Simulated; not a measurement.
The same path of BF2H + H (5 atoms, charge 0, multiplicity 2) was run twice with different band settings. Lost on the way: B1–H2. Made: H2–H5.

Method: UKS PBE0-D4/def2-SVP.

Relaxed end points:

```xyz
5
Properties=species:S:1:pos:R:3
B 0.000 -0.018 -0.310
H 0.000 -0.091 0.890
F 1.125 0.023 -0.986
F -1.125 0.023 -0.986
H 0.000 0.064 3.911
```

```xyz
5
Properties=species:S:1:pos:R:3
B 0.000 0.004 -0.582
H 0.000 -0.007 2.395
F 1.137 0.007 -1.225
F -1.137 0.007 -1.225
H 0.000 -0.010 3.157
```

Common settings: movable images 7; climbing image yes; spring 5.0 eV/Å²; optimiser quadratic models (default); start path through a guess of the saddle point; iteration limit 60; end points relaxed.

| run | force threshold |
| --- | --- |
| 1 | 0.05 eV/Å |
| 2 | 0.5 eV/Å |

(1) What does each run give, and how far can it be trusted?

Results:

(1) Run 1: converged after 24 iterations, highest image 0.491 eV above the first end. Beside the main top the profile has a ripple of under 15 meV (maxima at images 4, 7), which may be a very shallow well or noise. A vibrational analysis at the climbing image gives one clearly imaginary mode, 656i cm⁻¹: a first-order saddle point.
Run 2: converged after 9 iterations, highest image 0.482 eV above the first end. The threshold of 0.5 eV/Å is loose, so the images may lie well off the minimum-energy path. The order of the stationary point at the top wasn't checked.

Wall times: PBE0-D4/def2-SVP relaxation (2 runs, 5 atoms), 13 to 37 s each; PBE0-D4/def2-SVP vibrational analysis, 30 s; PBE0-D4/def2-SVP path search (2 runs, 5 atoms), 3 to 7.3 min each. They ran on one thread of Arm Neoverse N1. The times give a sense of scale, and aren't a controlled comparison. The hosts were shared, and the program was a development build.
